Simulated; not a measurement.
The gradient vanishes at this geometry of methanol (point group Cs).

```xyz
6

C     -0.3583    -0.0295    -0.0149
O      0.9983    -0.3498    -0.3154
H     -0.5933    -0.1484     1.0584
H     -0.9813    -0.7338    -0.5812
H     -0.6296     0.9959    -0.3252
H      1.5643     0.2656     0.1784
```
Charge 0, spin multiplicity 1.

Q: Is this stationary point a minimum or a saddle point for PBE-D3(BJ)/def2-TZVP, restricted? Give the evidence from the Hessian.

A: Minimum. Modes (cm⁻¹): 301, 1013, 1056, 1128, 1333, 1426, 1440, 1457, 2916, 2963, 3047, 3710. The finite-difference Hessian keeps the D3 coordination weights fixed.
